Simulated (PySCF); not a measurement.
The scaffold vinyl-X carries different groups X. All species are isolated molecules in the gas phase. One relaxed conformer stands for each flexible species; it need not be the lowest. Strings in code marks are SMILES.

Level of theory: TPSSh-D3(BJ)/def2-TZVP // B3LYP-D3(BJ)/def2-TZVP (PySCF). Excitations are Tamm–Dancoff values on a coarser integration grid. The basis has no diffuse functions, so Rydberg states are missing or too high.

| species | HOMO (eV) | brightest of the four lowest singlets (TDA) (eV) |
|---|---|---|
| X = methyl | [?] | [?] |
| X = fluoro (`C=CF`) | -7.03 | [?] |
| X = bromo (`C=CBr`) | -6.82 | 6.49 |
| X = hydroxy | -6.01 | 7.68 |
| X = dimethylamino | -4.99 | 6.24 |
| X = cyano | -7.78 | 6.59 |
| X = acetyl | -6.42 | 6.34 |
| X = carboxy (`C=CC(=O)O` (C–C–C–O torsion 180°, O–C–O–H torsion 0°)) | [?] | 6.96 |
| X = ethynyl (`C#CC=C`) | -6.55 | [?] |
| X = boryl (`BC=C`) | -7.83 | 6.27 |
| X = methylsulfinyl (`C=C[S@@](C)=O` (C–C–S–O torsion 8°)) | -6.02 | [?] |
| X = methylamino | -5.09 | 6.41 |

Fill in the missing entries.


- X = methyl, HOMO (eV): -6.71
- X = methyl, brightest of the four lowest singlets (TDA) (eV): 8.08
- X = fluoro (`C=CF`), brightest of the four lowest singlets (TDA) (eV): 8.32
- X = carboxy (`C=CC(=O)O` (C–C–C–O torsion 180°, O–C–O–H torsion 0°)), HOMO (eV): -7.26
- X = ethynyl (`C#CC=C`), brightest of the four lowest singlets (TDA) (eV): 5.86
- X = methylsulfinyl (`C=C[S@@](C)=O` (C–C–S–O torsion 8°)), brightest of the four lowest singlets (TDA) (eV): 4.75
